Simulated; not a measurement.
Computed with an electronic-structure code on PBE0-D4/def2-TZVP structures; ΔE is electronic, products minus reactants. CBS: MP2 limit from def2 TZ/QZ plus the TZ coupled-cluster correction, frozen cores. This one scheme is used for every species. DFT in def2-TZVPP. Triplets are unrestricted, without spin–orbit coupling.

Consider the formal loss of a carbene: `CC1=C(F)CC1` → `FC1=CCC1` + `[CH2]` (triplet).

CCSD(T)/CBS gives +454.2 kJ/mol.

(1) Another level gave +450.6 kJ/mol. Which?
A. CCSD(T)/def2-TZVPP
B. PBE0-D4/def2-TZVPP
C. r2SCAN/def2-TZVPP
D. revPBE-D4/def2-TZVPP

Largest T1 diagnostic among the species: 0.011.

Answers

(1) D. revPBE-D4 450.6, PBE0-D4 455.3, CCSD(T)/def2-TZVPP 443.6, r2SCAN 432.2 kJ/mol.

The D4 term adds +10.3 kJ/mol with B3LYP and +5.8 kJ/mol with PBE0; it sums over pairs of atoms, weighted by their polarisabilities, and B3LYP, whose exchange is more repulsive, gets the larger term. From r2SCAN to r2SCAN0 (25 % exact exchange), in def2-TZVPP and without D4, ΔE moves by −4.0 kJ/mol.

B3LYP here is the variant with VWN-RPA as its local correlation; programs differ in this.

CCSD(T)/CBS has its own doubt, a few kJ/mol and more with outer-core shells, so smaller differences from it don't rank the levels.

Wall times of runs on species here (3 to 13 atoms): revPBE-D4/def2-TZVPP single point (3 runs), 0.46 to 4.9 s each; CCSD(T)/def2-TZVPP single point (3 runs), 1 s to 5.1 min each. They ran on 2 to 4 threads of AMD EPYC 7R13 or Arm Neoverse V1 (where recorded). Some hosts were shared with other jobs. The program was a development build.
